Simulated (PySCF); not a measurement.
Species: C3H2ClF.
InChI=1S/C3H2ClF/c4-3(5)1-2-3/h1-2H

The closed-shell ground state was solved at several levels (PySCF, density fitting, gas phase, non-relativistic). Isolated species at its PBE0-D3(BJ)/def2-SVP geometry, gas phase.

```
           level  basis functions  HOMO (eV)  LUMO (eV)  gap (eV)  dipole (D)
wB97X-D/pcSseg-2              215     -10.11       0.93     11.04        3.08
 B3LYP/def2-SVPD              126      -8.06      -1.22      6.84        3.08
```

(1) Estimate the row for PBE0/pcSseg-1, a basis of 102 functions; the other rows only guide the guess.

(2) Over all these levels, which gives the widest orbital gap and which the narrowest?

(3) How far do the dipole and the HOMO energy spread over the levels?

## Answers

(1) HOMO -8.24 eV, LUMO -0.87 eV, gap 7.37 eV, dipole 3.05 D.

(2) wB97X-D/pcSseg-2 (range-separated hybrid) has the widest, 11.04 eV, and B3LYP/def2-SVPD (global hybrid, 20 % exact exchange) the narrowest, 6.84 eV. Functional and basis both differ between the two, so the spread mixes both effects.

(3) The dipole runs from 3.05 to 3.08 D (mean 3.07 D) and the HOMO from -10.11 to -8.06 eV.

Wall-clock times with 7 atoms in the input: PBE0/pcSseg-1 NMR shielding, 5.1 s; wB97X-D/pcSseg-2 NMR shielding, 19 s; TDDFT B3LYP/def2-SVPD, 31 s. They ran on one thread (processor not recorded). Each time covers all that its run computed.
